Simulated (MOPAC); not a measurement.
**C4H4 (1-buten-3-yne): AM1**

Aim: the vertical ionisation energy of C4H4 (1-buten-3-yne) at AM1, from 2 runs. 

Program for the calculation: MOPAC 23.2.5.

2 further runs of the same task are left out: 2 set aside as unsound or not needed.

## 1. The system as given

C4H4 has 8 atoms, charge 0, and is taken as a singlet. SMILES: `C#CC=C`. Geometry: optimised at AM1.

Bond lengths: C1–C2 1.198 Å, C2–C3 1.405 Å, C3–C4 1.336 Å, C1–H5 1.060 Å, C3–H6 1.107 Å, C4–H7 1.098 Å, C4–H8 1.098 Å. Angles: C1–C2–C3 179.0°, C2–C3–C4 124.1°, C2–C1–H5 180.0°, C2–C3–H6 114.8°, C4–C3–H6 121.1°, C3–C4–H7 121.7°, C3–C4–H8 123.0°, H7–C4–H8 115.3°.

## 2. The harmonic vibrations at AM1

Contents of run.mop:

```
FORCE THERMO(298,398,100) AM1 AUX(PRECISION=9) THREADS=1
job C4H4

C     -1.079616 +1     1.572657 +1    -0.898557 +1
C     -0.331874 +1     0.840697 +1    -0.315401 +1
C      0.559289 +1     0.001189 +1     0.374340 +1
C      0.446643 +1    -1.328972 +1     0.428052 +1
H     -1.741029 +1     2.220757 +1    -1.414010 +1
H      1.387771 +1     0.526179 +1     0.887063 +1
H      1.167518 +1    -1.946502 +1     0.979482 +1
H     -0.361834 +1    -1.880995 +1    -0.068164 +1
```

Run with:

```sh
$ mopac run.mop
```

run.out:

```text
MOPAC v23.2.5
AM1 CALCULATION RESULTS
[...]
           Empirical Formula: C4 H4  =     8 atoms
      MOLECULAR POINT GROUP   :   Cs
[...]
 DIPOLE           X         Y         Z       TOTAL
 POINT-CHG.     0.361    -0.114    -0.009     0.379
 HYBRID        -0.151     0.018     0.002     0.152
 SUM            0.210    -0.096    -0.008     0.231
          GRADIENT NORM =   0.16801
[...]
          ZERO POINT ENERGY      39.503 KCAL/MOL
[...]
 FREQUENCY           248.00         C 3 -- C 4         +28.5% (253.2%)      0.0%
[...]
 FREQUENCY           344.26         C 1 -- C 2         +33.0% (111.1%)      0.0%
[...]
 FREQUENCY          3136.13         C 3 -- H 6         +90.2% ( 96.3%)    100.0%
[...]
 FREQUENCY          3179.90         C 4 -- H 7         +48.9% ( 71.6%)     98.2%
[...]
 FREQUENCY          3214.62         C 4 -- H 8         +51.5% ( 71.1%)     96.0%
[...]
 FREQUENCY          3452.96         C 1 -- H 5         +95.1% ( 99.4%)    100.0%
[...]
   TEMP. (K)   PARTITION FUNCTION   H.O.F.    ENTHALPY  HEAT CAPACITY ENTROPY
                                   KCAL/MOL   CAL/MOLE    CAL/K/MOL  CAL/K/MOL
 298.00  VIB.     0.2079D+01                   892.7884     8.0640     4.4499
         ROT.     0.2658D+05                   888.2803     2.9808    23.2265
         INT.     0.5526D+05                  1781.0687    11.0448    27.6764
         TRA.     0.3633D+27                  1480.4672     4.9680    37.7709
         TOT.                       67.881    3261.5359    16.0128    65.4473
 298.00  VIB.     0.2079D+01                   892.7884     8.0640     4.4499
         ROT.     0.2658D+05                   888.2803     2.9808    23.2265
[...]
           FORCE CONSTANT IN CARTESIAN COORDINATES (Millidynes/A)
    ATOM   CHEMICAL       X               Y               Z
   NUMBER   SYMBOL  FORCE CONSTANT  FORCE CONSTANT  FORCE CONSTANT
      1       C       24.225613        1.080357        1.087540
      2       C       26.203842        1.798109        1.301887
      3       C       13.339097       12.637362        2.309666
      4       C       11.145085       12.857994        2.091859
      5       H        6.441992        0.341221        0.336977
      6       H        1.610275        4.711902        0.378301
      7       H        5.647497        0.784513        0.356872
      8       H        1.402941        5.010153        0.381359
[...]
 * JOB ENDED NORMALLY *
[...]
```

Wall time 0.08 s (1 thread of Arm Neoverse V1, shared host).

## 3. The doublet cation: a single-point energy at AM1

Contents of job.mop:

```
AM1 DISP UHF CHARGE=1 1SCF THREADS=1 AUX(PRECISION=6)
C4H4, AM1

C     -1.079616 1     1.572657 1    -0.898557 1
C     -0.331874 1     0.840697 1    -0.315401 1
C      0.559289 1     0.001189 1     0.374340 1
C      0.446643 1    -1.328972 1     0.428052 1
H     -1.741029 1     2.220757 1    -1.414010 1
H      1.387771 1     0.526179 1     0.887063 1
H      1.167518 1    -1.946502 1     0.979482 1
H     -0.361834 1    -1.880995 1    -0.068164 1
```

Run with:

```sh
$ mopac job.mop
```

job.out, shortened:

```text
MOPAC v23.2.5
AM1 CALCULATION RESULTS
[...]
           Empirical Formula: C4 H4  =     8 atoms
      MOLECULAR POINT GROUP   :   Cs
[...]
     SCF FIELD WAS ACHIEVED
[...]
                              SUM =        285.25947 KCAL/MOL = FINAL HEAT OF FORMATION
          TOTAL ENERGY            =       -555.15826 EV
          ELECTRONIC ENERGY       =      -1614.33300 EV
          CORE-CORE REPULSION     =       1059.17474 EV
          COSMO AREA              =        102.47 SQUARE ANGSTROMS
          COSMO VOLUME            =         84.46 CUBIC ANGSTROMS
          IONIZATION POTENTIAL    =         16.738847 EV
          ALPHA SOMO LUMO (EV)    =        -16.739 -6.558
          BETA  SOMO LUMO (EV)    =        -17.130 -9.065
          NO. OF ALPHA ELECTRONS  =         10
          NO. OF BETA  ELECTRONS  =          9
          MOLECULAR WEIGHT        =         52.0756         POINT GROUP:  Cs
[...]
              NET ATOMIC CHARGES AND DIPOLE CONTRIBUTIONS
  ATOM NO.   TYPE          CHARGE      No. of ELECS.   s-Pop       p-Pop
    1          C           0.145236        3.8548     1.27769     2.57707
    2          C          -0.177491        4.1775     1.20378     2.97371
    3          C           0.124547        3.8755     1.21287     2.66258
    4          C           0.052552        3.9474     1.28075     2.66669
    5          H           0.279131        0.7209     0.72087
    6          H           0.204576        0.7954     0.79542
    7          H           0.191354        0.8086     0.80865
    8          H           0.180095        0.8199     0.81990
 DIPOLE           X         Y         Z       TOTAL
 POINT-CHG.     0.174    -0.978     0.211     1.016
 HYBRID        -0.036     0.065    -0.031     0.081
 SUM            0.137    -0.913     0.180     0.941
[...]
                    (S**2)  =    0.794871
[...]
 * JOB ENDED NORMALLY *
[...]
```

Run time: 0.02 s. Hardware: 1 thread of Arm Neoverse V1, shared host.

## 4. Outcome

Level: AM1.

| quantity | value |
| --- | --- |
| run 2, AM1: heat of formation | 67.9 kcal/mol |
| run 2, AM1: lowest harmonic wavenumber | 248 cm⁻¹ |
| run 2, AM1: highest harmonic wavenumber | 3453 cm⁻¹ |
| run 2, AM1: zero-point energy | 165.3 kJ/mol |
| doublet cation: total energy | -20.40169 Eh |
| doublet cation: HOMO energy (over α and β) | -16.74 eV |
| doublet cation: LUMO energy (over α and β) | -9.06 eV |
| doublet cation: heat of formation | 285.3 kcal/mol |
| doublet cation: ⟨S²⟩ | 0.795 |
| vertical ionisation energy (to the doublet cation) | 9.426 eV |

**Reading.** The vertical ionisation energy comes to 9.43 eV (217 kcal/mol). All 18 modes (run 2, AM1) are real, so the shape is a minimum at this level.
